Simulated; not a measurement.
input.yaml

```yaml
crystal:
  periodic: [false, false, false]
  atoms:
    - { symbol: B, position_ang: [0.0, 0.0, 0.0] }
    - { symbol: C, position_ang: [0.0, 0.0, 1.95] }
    - { symbol: H, position_ang: [-0.9996, -0.3092, 2.3205] }
    - { symbol: H, position_ang: [0.7676, -0.7111, 2.3205] }
    - { symbol: H, position_ang: [0.232, 1.0203, 2.3205] }
    - { symbol: H, position_ang: [1.0305, 0.0, -0.595] }
    - { symbol: Cl, position_ang: [-1.6108, 0.0, -0.93] }
    - { symbol: H, position_ang: [-0.1908, -1.4011, 0.4698] }
    - { symbol: H, position_ang: [-0.1595, -1.1709, 1.3616] }
basis:
  gaussian: { orbitals: def2-SVP }
hamiltonian:
  xc: b3lyp
  dispersion: d4
relax:
  f_tol: 0.15
  max_steps: 25
  restrain:
    - { distance: [0, 7], at: 2.39, k: 30.0 }
    - { distance: [8, 1], at: 2.31, k: 30.0 }
    - { distance: [0, 1], at: 1.6, k: 30.0 }
    - { distance: [8, 7], at: 0.66, k: 30.0 }
```

Run as:

```bash
$ dft run input.yaml --threads 1 --pin off --max-ram 2048MiB --backend cpu --events-out ev --progress --plain --runs-dir out
```

Hardware: 1 thread of AMD EPYC 7571, with other jobs on the host.

Problem. Roughly how long does this run take, and how much memory?

Solution. 62 s, with a peak of 0.15 GiB, for 10 ionic steps.
